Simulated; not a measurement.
## Molecular dynamics of BH8NSi

The input (input.yaml):

```yaml
crystal:
  periodic: [false, false, false]
  atoms:
    - { symbol: B, position_ang: [-0.269779, 0.231521, 0.577012] }
    - { symbol: "N", position_ang: [0.306103, -0.299357, 1.935757] }
    - { symbol: H, position_ang: [-0.332275, -0.754199, 2.571544] }
    - { symbol: H, position_ang: [1.229924, -0.70573, 1.928453] }
    - { symbol: H, position_ang: [0.46625, 0.101235, -0.36575] }
    - { symbol: H, position_ang: [-1.447694, 0.041696, 0.42222] }
    - { symbol: Si, position_ang: [-0.33457, 2.449321, 0.586802] }
    - { symbol: H, position_ang: [-0.902861, 2.546166, -0.785294] }
    - { symbol: H, position_ang: [-1.269613, 3.13257, 1.531481] }
    - { symbol: H, position_ang: [0.956529, 3.201542, 0.614361] }
    - { symbol: H, position_ang: [0.139088, 1.028236, 1.630312] }
basis:
  gaussian: { orbitals: "6-31G*" }
hamiltonian:
  xc: pbe0
  dispersion: d4
md:
  timestep: 0.5
  n_steps: 200
  ensemble: nve
  temperature: 300.0
  initial_velocities: maxwell_boltzmann
  seed: 10591
```

Launched with:

```bash
$ dft run input.yaml --threads 1 --pin off --max-ram 2048MiB --backend cpu --events-out ev --progress --plain --runs-dir out
```

It starts at the highest image of a converged band. Of that band: Neighbouring images differ by up to 1.8 eV, so the band resolves the path poorly. A vibrational analysis at the climbing image gives one clearly imaginary mode, 1440i cm⁻¹: a first-order saddle point.

Output, in part (step lines, the closing report, with atoms numbered from 0):

```
md step     0: t =     0.00 fs  T =   300.0 K  F+E_penalty+E_count = -10165.78878418 eV  E_kin = 0.349002 eV  conserved = -10165.43978218 eV  (23 SCF iters)
[... lines left out ...]
Total energy: -10167.27514270 eV, -373.6404698677 hartree
Atom 0 at     0.112829    -1.314074     1.100629 Å, force    -0.376351    -0.556387     0.231942 eV/Å
Atom 1 at     0.282207    -2.048268     2.288015 Å, force     0.947066     0.424328    -0.244525 eV/Å
Atom 2 at     0.280783    -1.436606     3.094527 Å, force     0.036178    -0.552275     0.374682 eV/Å
Atom 3 at     0.872273    -2.889169     2.390996 Å, force    -0.811020     0.682952    -0.139425 eV/Å
Atom 4 at     0.223233    -1.822596     0.031113 Å, force     0.226787    -0.117959    -0.197918 eV/Å
Atom 5 at    -0.272348    -0.187453     1.217488 Å, force    -0.024164     0.137052    -0.027442 eV/Å
Atom 6 at    -0.491107     3.891876     0.213222 Å, force    -0.788944    -0.367751    -1.057156 eV/Å
Atom 7 at    -0.030489     2.827984    -0.702015 Å, force    -0.087550    -0.259191    -0.127413 eV/Å
Atom 8 at    -1.174367     3.287163     1.378033 Å, force    -0.412553     0.137245    -0.030873 eV/Å
Atom 9 at    -1.136479     4.960711    -0.629529 Å, force    -0.402946    -0.371948     0.370395 eV/Å
Atom 10 at     0.667073     4.536744     0.665128 Å, force     1.693498     0.843935     0.847734 eV/Å
Dipole moment:     0.169232    -0.146875     0.371682 e Å
```

The steps, from the saved trajectory:

```csv
time (fs),T (K),potential energy less start (eV),conserved less start (meV/atom)
0,300,0.000,0.00
3,243,0.067,0.08
6,226,0.087,0.12
9,341,-0.049,-0.07
12,242,0.069,0.17
15,476,-0.206,-0.07
18,521,-0.256,0.07
21,738,-0.509,0.02
24,846,-0.634,0.03
27,942,-0.747,0.02
30,1124,-0.958,0.05
33,1263,-1.120,0.08
36,1535,-1.437,-0.06
39,1517,-1.415,0.05
42,1447,-1.334,0.01
45,1376,-1.252,0.01
48,1350,-1.220,0.13
51,1569,-1.476,-0.01
54,1602,-1.514,0.05
57,1693,-1.620,0.02
60,1664,-1.586,0.04
63,1606,-1.519,0.05
66,1654,-1.575,0.03
69,1569,-1.476,0.08
72,1585,-1.496,-0.02
75,1538,-1.440,0.07
78,1495,-1.389,0.08
81,1606,-1.520,-0.03
84,1582,-1.491,0.12
87,1686,-1.612,-0.02
90,1621,-1.537,0.02
93,1505,-1.400,0.13
96,1625,-1.542,-0.01
99,1586,-1.496,0.06
```

The run went to its last step. The conserved energy stayed within 0.17 meV per atom of its start (net change 0.061 meV per atom), so the integration is sound. The kinetic energy rose, since the run started high on the potential surface and went downhill. It ends in pieces (BH4N + H4Si), so much of that is their flight and rotation, not heat. A run of 0.1 ps of so small a system gives no equilibrium averages. The orbitals stay closed-shell, which can raise the energy where a bond breaks towards radicals; this wasn't checked here.

Between its relaxed ends the band would form B1–Si7, N2–H11 and break Si7–H11. These pairs go: B1–Si7 2.22 → 5.32 Å, N2–H11 1.37 → 6.79 Å, Si7–H11 1.83 → 1.40 Å. In the last frame they stand as before the step (other bonds may differ from the relaxed reactants and products). Also parted: B1–H11 1.38 → 5.89 Å. It ends as BH4N + H4Si. Pairs count as bonded within 1.25 times the sum of covalent radii (0.12 Å more for H–H).

Last frame:

```xyz
11
Properties=species:S:1:pos:R:3
B 0.113 -1.314 1.101
N 0.282 -2.048 2.288
H 0.281 -1.437 3.095
H 0.872 -2.889 2.391
H 0.223 -1.823 0.031
H -0.272 -0.188 1.218
Si -0.491 3.892 0.213
H -0.030 2.828 -0.702
H -1.174 3.287 1.378
H -1.137 4.961 -0.629
H 0.667 4.537 0.665
```

Run time: 6.9 min on 1 thread of Arm Neoverse V2, on a shared host, peak memory 0.12 GiB.
